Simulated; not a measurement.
Species: COS, charge 0, multiplicity 3. 
Coordinates optimised at B3LYP-D3(BJ)/def2-TZVP:
```
C
O 1 1.1789
S 1 1.7751 2 123.22
```
Charge 0, spin multiplicity 3.

### Question
Give the harmonic wavenumbers at B3LYP-D3(BJ)/def2-TZVP (finite differences of forces, unscaled).

### Answer
348, 606, 1774 cm⁻¹. Zero-point energy 3.9 kcal/mol.

### Question
From these and the geometry, give the ideal-gas thermochemistry at 298.15 K and 1 atm (rigid rotor, harmonic oscillator).

### Answer
Point group Cs, rotational symmetry number 1. Rotational constants 127, 6.396, 6.089 GHz. S(trans) 38.20, S(rot) 21.70, S(vib) 1.62, S(elec, spin only) 2.18, S 63.7 cal/(mol K). H(298) - H(0) 2.70 kcal/mol; G - E(el) -12.4 kcal/mol.
